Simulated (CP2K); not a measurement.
# C6H14 (2,2-dimethylbutane): a first try and a second

Wanted: energy and gradient of C6H14 (2,2-dimethylbutane), GFN0-xTB.

The results are computed with CP2K 2026.2.

3 further runs of the same task are left out: 2 that didn't finish, 1 set aside as unsound or not needed.

## Step 1: The molecule

C6H14: 20 atoms, total charge 0, spin state singlet. SMILES: `CCC(C)(C)C`. The C6–H19 distance was set to 1.306 Å, away from the relaxed value.

Some bond lengths: C1–C2 1.525 Å, C2–C3 1.540 Å, C3–C4 1.530 Å, C3–C5 1.530 Å, C3–C6 1.533 Å, C1–H7 1.087 Å, C1–H8 1.088 Å, C1–H9 1.086 Å, C2–H10 1.093 Å, C2–H11 1.093 Å, C4–H12 1.087 Å, C4–H13 1.088 Å, C4–H14 1.089 Å, C5–H15 1.087 Å, C5–H16 1.088 Å, C5–H17 1.088 Å. Some angles: C1–C2–C3 115.7°, C2–C3–C4 111.0°, C2–C3–C5 110.9°, C2–C3–C6 107.9°, C4–C3–C5 109.5°, C4–C3–C6 108.8°, C5–C3–C6 108.8°, C1–C2–H10 108.5°, C1–C2–H11 108.5°, C3–C2–H10 108.3°. A long bond or contact: C6–H19 1.306 Å.

## Step 2: First attempt

The input, molecule.inp:

```
&GLOBAL
  PROJECT molecule
  RUN_TYPE ENERGY_FORCE
  PRINT_LEVEL MEDIUM
&END GLOBAL

&FORCE_EVAL
  METHOD Quickstep
  &DFT
    CHARGE 0
    MULTIPLICITY 1
    &QS
      METHOD XTB
      EPS_DEFAULT 1.0E-10
      &XTB
        GFN_TYPE 0
        CHECK_ATOMIC_CHARGES F
      &END XTB
    &END QS
    &POISSON
      PERIODIC NONE
      POISSON_SOLVER ANALYTIC
    &END POISSON
    &SCF
      SCF_GUESS ATOMIC
      EPS_SCF 1.0E-07
      MAX_SCF 65
      ADDED_MOS 8
      &DIAGONALIZATION
        ALGORITHM STANDARD
      &END DIAGONALIZATION
      &MIXING
        METHOD DIRECT_P_MIXING
        ALPHA 0.4
      &END MIXING
      &SMEAR ON
        METHOD FERMI_DIRAC
        ELECTRONIC_TEMPERATURE [K] 300
      &END SMEAR
    &END SCF
    &PRINT
      &MOMENTS
        PERIODIC F
        REFERENCE COM
        MAX_MOMENT 1
      &END MOMENTS
      &MO ON
        ENERGIES T
        OCCUPATION_NUMBERS T
        NDIGITS 6
        &EACH
          QS_SCF 0
        &END EACH
        ADD_LAST NUMERIC
      &END MO
      &HIRSHFELD OFF
      &END HIRSHFELD
    &END PRINT
  &END DFT
  &SUBSYS
    &CELL
      ABC [angstrom] 23.3 24.8 24.9
      PERIODIC NONE
    &END CELL
    &COORD
      C     -1.341158    -2.674794    -2.765123
      C      0.176519    -0.277601    -2.258109
      C      0.298841     0.573059     0.520884
      C      1.544813    -1.450781     2.167988
      C     -2.344942     1.152752     1.540580
      C      1.896813     2.986901     0.642412
      H     -3.302107    -2.446761    -2.200870
      H     -1.305479    -3.100644    -4.776358
      H     -0.548758    -4.282063    -1.762699
      H      2.107271    -0.568656    -2.932175
      H     -0.636781     1.261317    -3.370402
      H      0.379079    -3.138363     2.275589
      H      3.382988    -1.972232     1.408583
      H      1.813306    -0.742738     4.079579
      H     -3.481896    -0.553331     1.662146
      H     -3.311140     2.498501     0.323030
      H     -2.215250     1.964370     3.425393
      H      1.048949     4.475042    -0.494655
      H      2.043890     3.660456     2.578758
      H      3.795042     2.635582    -0.064591
    &END COORD
    &TOPOLOGY
      &CENTER_COORDINATES
      &END CENTER_COORDINATES
    &END TOPOLOGY
  &END SUBSYS
  &PRINT
    &FORCES ON
    &END FORCES
  &END PRINT
&END FORCE_EVAL
```

On the command line:

```sh
OMP_NUM_THREADS=1 cp2k.psmp -i molecule.inp -o molecule.out
```

Output:

```text
CP2K| version string:                                       CP2K version 2026.2
[...]
 GLOBAL| Method name                                                        CP2K
[...]
 GLOBAL| Run type                                                   ENERGY_FORCE
[...]
                             - Atoms:                                         20
[...]
                             - Spherical basis functions:                     52
[...]
 Number of electrons:                                                         38
[...]
  Fermi energy:                                                -0.43279128601228
[...]
 TB_DIPOLE| Moment [Debye]          1.63918726       2.65064998       0.41084762
 TB_DIPOLE| Derivative [a.u.]       0.00000000       0.00000000       0.00000000
[...]
 ENERGY| Total FORCE_EVAL ( QS ) energy [hartree]            -18.805259406698841
 FORCES| Atomic forces [hartree/bohr]
 FORCES|   Atom     x               y               z               |f|
 FORCES|      1 -1.88657746E-02 -3.01550296E-02 -7.86419195E-03   3.64292297E-02
 FORCES|      2  1.64161840E-02  1.81796036E-02 -2.68726177E-02   3.63610597E-02
 FORCES|      3  8.59403343E-05  2.00568894E-04  3.28828792E-04   3.94641606E-04
 FORCES|      4  1.48509972E-02 -2.38458390E-02  2.01632152E-02   3.45793494E-02
 FORCES|      5 -3.14132058E-02  7.11566202E-03  1.27082880E-02   3.46254636E-02
 FORCES|      6  1.90112490E-02  2.87473256E-02  1.41733684E-03   3.44941323E-02
 FORCES|      7  3.23827446E-02 -3.43068448E-03 -8.95337976E-03   3.37723964E-02
 FORCES|      8 -4.55644958E-04  7.09915811E-03  3.26629123E-02   3.34286030E-02
 FORCES|      9 -1.28569945E-02  2.67192611E-02 -1.61505598E-02   3.37648012E-02
 FORCES|     10 -3.08844525E-02  5.68173818E-03  1.00332194E-02   3.29666050E-02
 FORCES|     11  1.41029410E-02 -2.43190548E-02  1.72177160E-02   3.29660298E-02
 FORCES|     12  1.88983945E-02  2.73006951E-02 -1.84255141E-03   3.32546578E-02
 FORCES|     13 -2.95754727E-02  8.28178926E-03  1.22378724E-02   3.30614903E-02
[...]
```

Wall time 0.99 s (1 thread of Intel Xeon Platinum 8488C (Sapphire Rapids), shared host); peak memory 0.19 GiB.

## Step 3: Reading the log

The program ended normally, but the settings are unsound, so its numbers aren't properties of the molecule.

What is wrong: numbers in bohr are read as ångström, which stretches the molecule by 1.89. As the program read them, the closest atoms are 2.05 Å apart, against 1.09 Å in the sound input.

## Step 4: The mended input

The input, molecule.pdb:

```
HETATM    1 C    MOL A   1      -0.725  -1.487  -1.668  1.00  0.00           C
HETATM    2 C    MOL A   1       0.078  -0.218  -1.400  1.00  0.00           C
HETATM    3 C    MOL A   1       0.143   0.232   0.071  1.00  0.00           C
HETATM    4 C    MOL A   1       0.802  -0.839   0.942  1.00  0.00           C
HETATM    5 C    MOL A   1      -1.256   0.539   0.610  1.00  0.00           C
HETATM    6 C    MOL A   1       0.988   1.509   0.135  1.00  0.00           C
HETATM    7 H    MOL A   1      -1.763  -1.366  -1.370  1.00  0.00           H
HETATM    8 H    MOL A   1      -0.706  -1.712  -2.732  1.00  0.00           H
HETATM    9 H    MOL A   1      -0.306  -2.337  -1.138  1.00  0.00           H
HETATM   10 H    MOL A   1       1.100  -0.372  -1.757  1.00  0.00           H
HETATM   11 H    MOL A   1      -0.353   0.596  -1.988  1.00  0.00           H
HETATM   12 H    MOL A   1       0.185  -1.732   0.999  1.00  0.00           H
HETATM   13 H    MOL A   1       1.775  -1.115   0.540  1.00  0.00           H
HETATM   14 H    MOL A   1       0.944  -0.464   1.954  1.00  0.00           H
HETATM   15 H    MOL A   1      -1.858  -0.364   0.675  1.00  0.00           H
HETATM   16 H    MOL A   1      -1.768   1.251  -0.034  1.00  0.00           H
HETATM   17 H    MOL A   1      -1.188   0.968   1.608  1.00  0.00           H
HETATM   18 H    MOL A   1       0.540   2.297  -0.467  1.00  0.00           H
HETATM   19 H    MOL A   1       1.082   1.937   1.365  1.00  0.00           H
HETATM   20 H    MOL A   1       1.993   1.323  -0.239  1.00  0.00           H
END
```

The input, job.inp:

```
&GLOBAL
    PROJECT job
    RUN_TYPE ENERGY_FORCE
    PRINT_LEVEL MEDIUM
&END GLOBAL

&FORCE_EVAL
    METHOD QUICKSTEP
    &DFT
        &QS
            METHOD XTB
            EPS_DEFAULT 1.0E-10
            &XTB
                GFN_TYPE 0
                CHECK_ATOMIC_CHARGES F
            &END XTB
        &END QS
        &POISSON
            PERIODIC NONE
            POISSON_SOLVER ANALYTIC
        &END POISSON
        &SCF
            SCF_GUESS ATOMIC
            EPS_SCF 1.0E-07
            MAX_SCF 150
            ADDED_MOS 8
            &DIAGONALIZATION
                ALGORITHM STANDARD
            &END DIAGONALIZATION
            &MIXING
                METHOD DIRECT_P_MIXING
                ALPHA 0.4
            &END MIXING
            &SMEAR ON
                METHOD FERMI_DIRAC
                ELECTRONIC_TEMPERATURE [K] 300
            &END SMEAR
        &END SCF
        &PRINT
            &MOMENTS
                PERIODIC F
                REFERENCE COM
                MAX_MOMENT 1
            &END MOMENTS
            &MO ON
                ENERGIES T
                OCCUPATION_NUMBERS T
                NDIGITS 6
                &EACH
                    QS_SCF 0
                &END EACH
                ADD_LAST NUMERIC
            &END MO
            &HIRSHFELD OFF
            &END HIRSHFELD
        &END PRINT
    &END DFT
    &SUBSYS
        &CELL
            ABC 19.9 20.6 20.7
            PERIODIC NONE
        &END CELL
        &TOPOLOGY
            COORD_FILE_NAME molecule.pdb
            COORD_FILE_FORMAT PDB
            CONN_FILE_FORMAT OFF
            &CENTER_COORDINATES
            &END CENTER_COORDINATES
        &END TOPOLOGY
    &END SUBSYS
    &PRINT
        &FORCES ON
        &END FORCES
    &END PRINT
&END FORCE_EVAL
```

On the command line:

```sh
OMP_NUM_THREADS=1 cp2k.psmp -i job.inp > job.out 2>&1
```

Output:

```text
CP2K| version string:                                       CP2K version 2026.2
[...]
 GLOBAL| Method name                                                        CP2K
[...]
 GLOBAL| Run type                                                   ENERGY_FORCE
[...]
                             - Atoms:                                         20
[...]
                             - Spherical basis functions:                     52
[...]
 Number of electrons:                                                         38
[...]
  Fermi energy:                                                -0.19030536883286
[...]
 TB_DIPOLE| Moment [Debye]         -0.10862229      -0.25540591      -0.38705479
 TB_DIPOLE| Derivative [a.u.]       0.00000000       0.00000000       0.00000000
[...]
 ENERGY| Total FORCE_EVAL ( QS ) energy [hartree]            -20.479352721777914
 FORCES| Atomic forces [hartree/bohr]
 FORCES|   Atom     x               y               z               |f|
 FORCES|      1  1.39142153E-03  3.17124491E-03  8.05719384E-04   3.55556351E-03
 FORCES|      2  1.09771597E-03  2.14471380E-03  4.51418077E-03   5.11689414E-03
 FORCES|      3  5.25946115E-04  2.17016139E-03  3.79975055E-03   4.40730349E-03
 FORCES|      4 -2.18394182E-03  3.41209187E-03 -3.05504995E-03   5.07398295E-03
 FORCES|      5  4.65340531E-03 -1.47280082E-03 -1.86968254E-03   5.22676152E-03
 FORCES|      6  1.66530278E-04  1.22774632E-02  5.24253978E-02   5.38440913E-02
 FORCES|      7 -2.06881712E-03  1.43956459E-03  1.65925443E-03   3.01752809E-03
 FORCES|      8  7.39194986E-04  5.10046886E-04 -2.28262565E-03   2.45294454E-03
 FORCES|      9  1.91271223E-03 -1.51512156E-03  2.48446368E-03   3.48232985E-03
 FORCES|     10 -9.99364353E-05 -6.33986436E-04  1.08811082E-03   1.26329381E-03
 FORCES|     11 -9.08017520E-04  1.35297118E-04  7.07893126E-04   1.15927296E-03
 FORCES|     12 -1.97954750E-03 -1.29728977E-03 -9.13410448E-04   2.53690514E-03
 FORCES|     13  1.24824482E-03  3.99190056E-04 -1.62161977E-03   2.08497447E-03
[...]
```

Wall time 0.97 s (1 thread of Intel Xeon Platinum 8488C (Sapphire Rapids), shared host); peak memory 0.19 GiB.

## Step 5: Outcome

Level: GFN0-xTB.

| quantity | value |
| --- | --- |
| total energy | -20.47935 Eh |
| dipole moment (from atomic charges alone) | 0.48 D |
| HOMO energy | -12.81 eV |
| LUMO energy | -4.30 eV |
| HOMO–LUMO gap | 8.51 eV |
| dispersion energy | -16.43 kJ/mol |
| largest force on an atom | 3.570 eV/Å |

In words: The first attempt's energy was +45.554 eV off this one. The dipole comes from point charges on the atoms alone, without atomic dipoles, so it is partial.
